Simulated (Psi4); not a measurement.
CH₃F, charge -1, doublet, at the geometry of the source list (a state made from the parent by changing its charge; the spin is typed, not shown lowest) (a gas-phase anion, which may not be bound at this level); Psi4 1.11 with HF/6-311G**.

The Psi4 input:
```
memory 2 GB

molecule mol {
-1 2
  C    -0.068600    0.010300    0.007200
  F     1.272400   -0.191100   -0.132900
  H    -0.326100   -0.144400    1.055800
  H    -0.290900    1.033000   -0.300300
  H    -0.586800   -0.707800   -0.629800
}

set basis 6-311g**
set reference uhf
set scf_type pk
set puream true
set d_convergence 1e-8

energy('scf')
print_variables()
```

What the program printed (banner, timings and long lists left out):

```
   => Loading Basis Set <=

    Name: 6-311G**
    Role: ORBITAL
    Keyword: BASIS

         ---------------------------------------------------------
                                   SCF
               by Justin Turney, Rob Parrish, Andy Simmonett
                          and Daniel G. A. Smith
                              UHF Reference
         ---------------------------------------------------------

  ==> Geometry <==

    Molecular point group: c1
    Full point group: C1

    Geometry (in Angstrom), charge = -1, multiplicity = 2:

       Center              X                  Y                   Z               Mass
    ------------   -----------------  -----------------  -----------------  -----------------
         C           -0.719273905822     0.108024765612     0.075150515728    12.000000000000
         F            0.621726094178    -0.093375234388    -0.064949484272    18.998403162730
         H           -0.976773905822    -0.046675234388     1.123750515728     1.007825032230
         H           -0.941573905822     1.130724765612    -0.232349484272     1.007825032230
         H           -1.237473905822    -0.610075234388    -0.561849484272     1.007825032230

  Running in c1 symmetry.

  Rotational constants: A =      5.18409  B =      0.88310  C =      0.88310 [cm^-1]
  Rotational constants: A = 155415.09703  B =  26474.75912  C =  26474.64996 [MHz]
  Nuclear repulsion =   37.747642068602040

  Charge       = -1
  Multiplicity = 2
  Electrons    = 19
  Nalpha       = 10
  Nbeta        = 9

  ==> Algorithm <==

  SCF Algorithm Type is PK.
  DIIS enabled.
  MOM disabled.
  Fractional occupation disabled.
  Guess Type is SAD.
  Energy threshold   = 1.00e-06
  Density threshold  = 1.00e-08
  Integral threshold = 1.00e-12

  ==> Primary Basis <==

  Basis Set: 6-311G**
    Blend: 6-311G**
    Number of shells: 28
    Number of basis functions: 54
    Number of Cartesian functions: 56
    Spherical Harmonics?: true
    Max angular momentum: 2

  ==> Integral Setup <==

  Using in-core PK algorithm.
   Calculation information:
      Number of atoms:                   5
      Number of AO shells:              28
      Number of primitives:             52
      Number of atomic orbitals:        56
      Number of basis functions:        54

      Integral cutoff                 1.00e-12
      Number of threads:                 1

  Performing in-core PK
  Using 2206710 doubles for integral storage.
  We computed 82567 shell quartets total.
  Whereas there are 82621 unique shell quartets.

  ==> DiskJK: Disk-Based J/K Matrices <==

    J tasked:                  Yes
    K tasked:                  Yes
    wK tasked:                  No
    Schwarz Cutoff:          1E-12

  Minimum eigenvalue in the overlap matrix is 1.2396070499E-02.
  Reciprocal condition number of the overlap matrix is 2.2854357674E-03.
    Using symmetric orthogonalization.

  ==> Pre-Iterations <==

  SCF Guess: Superposition of Atomic Densities via on-the-fly atomic UHF (no occupation information).

   -------------------------
    Irrep   Nso     Nmo
   -------------------------
     A         54      54
   -------------------------
    Total      54      54
   -------------------------

  ==> Iterations <==

                        Total Energy        Delta E     RMS |[F,P]|

   @UHF iter SAD:  -138.50402748025792   -1.38504e+02   0.00000e+00
   @UHF iter   1:  -138.74722243530530   -2.43195e-01   8.02387e-03 ADIIS/DIIS
   @UHF iter   2:  -138.84130105108562   -9.40786e-02   5.59365e-03 ADIIS/DIIS
   @UHF iter   3:  -138.88025470354768   -3.89537e-02   1.32842e-03 ADIIS/DIIS
   @UHF iter   4:  -138.89880704796326   -1.85523e-02   1.05199e-03 ADIIS/DIIS
   @UHF iter   5:  -138.91294378506251   -1.41367e-02   7.15571e-04 ADIIS/DIIS
   @UHF iter   6:  -138.92299353923138   -1.00498e-02   3.34228e-04 ADIIS/DIIS
   @UHF iter   7:  -138.92398801926171   -9.94480e-04   1.88508e-04 ADIIS/DIIS
   @UHF iter   8:  -138.92452836125005   -5.40342e-04   8.56190e-05 DIIS
   @UHF iter   9:  -138.92454721343995   -1.88522e-05   2.68191e-05 DIIS
   @UHF iter  10:  -138.92455172427566   -4.51084e-06   9.92257e-06 DIIS
   @UHF iter  11:  -138.92455221498312   -4.90707e-07   2.68104e-06 DIIS
   @UHF iter  12:  -138.92455224672128   -3.17382e-08   7.46624e-07 DIIS
   @UHF iter  13:  -138.92455224897168   -2.25040e-09   2.61665e-07 DIIS
   @UHF iter  14:  -138.92455224912129   -1.49612e-10   5.66496e-08 DIIS
   @UHF iter  15:  -138.92455224913340   -1.21076e-11   1.94374e-08 DIIS
   @UHF iter  16:  -138.92455224913562   -2.21689e-12   7.97721e-09 DIIS
  Energy and wave function converged.

  ==> Post-Iterations <==

   @Spin Contamination Metric:   4.219604745E-03
   @S^2 Expected:                7.500000000E-01
   @S^2 Observed:                7.542196047E-01
   @S   Expected:                5.000000000E-01
   @S   Observed:                5.000000000E-01

    Orbital Energies [Eh]
    ---------------------

    Alpha Occupied:

[...]
      10A      0.147351

    Alpha Virtual:

[...]
    Beta Occupied:

[...]
    Beta Virtual:

[...]
    Final Occupation by Irrep:
              A
    DOCC [     9 ]
    SOCC [     1 ]
    NA   [    10 ]
    NB   [     9 ]

  @UHF Final Energy:  -138.92455224913562

   => Energetics <=

    Nuclear Repulsion Energy =             37.7476420686020404
    One-Electron Energy =                -271.1777446477710782
    Two-Electron Energy =                  94.5055503300334294
    Total Energy =                       -138.9245522491356155

  UHF NO Occupations:
  HONO-2 :    8  A 1.9992033
  HONO-1 :    9  A 1.9992029
  HONO-0 :   10  A 1.0000000
  LUNO+0 :   11  A 0.0007971
  LUNO+1 :   12  A 0.0007967
  LUNO+2 :   13  A 0.0005047
  LUNO+3 :   14  A 0.0000067

Computation Completed

Properties will be evaluated at   0.000000,   0.000000,   0.000000 [a0]

Properties computed using the SCF density matrix

 Multipole Moments:

 ------------------------------------------------------------------------------------
     Multipole            Electronic (a.u.)      Nuclear  (a.u.)        Total (a.u.)
 ------------------------------------------------------------------------------------

 L = 1.  Multiply by 2.5417464519 to convert [e a0] to [Debye]
 Dipole X            :          4.9295890           -3.5449945            1.3845945
 Dipole Y            :         -0.7403251            0.5324224           -0.2079028
 Dipole Z            :         -0.5146365            0.3702149           -0.1444216
 Magnitude           :                                                    1.4075450

 ------------------------------------------------------------------------------------

  Variable Map:
  ----------------------------------------------------------------------------
[...]
  Array Variable Map:
  ----------------------------------------------------------------------------
[...]
[...]
```
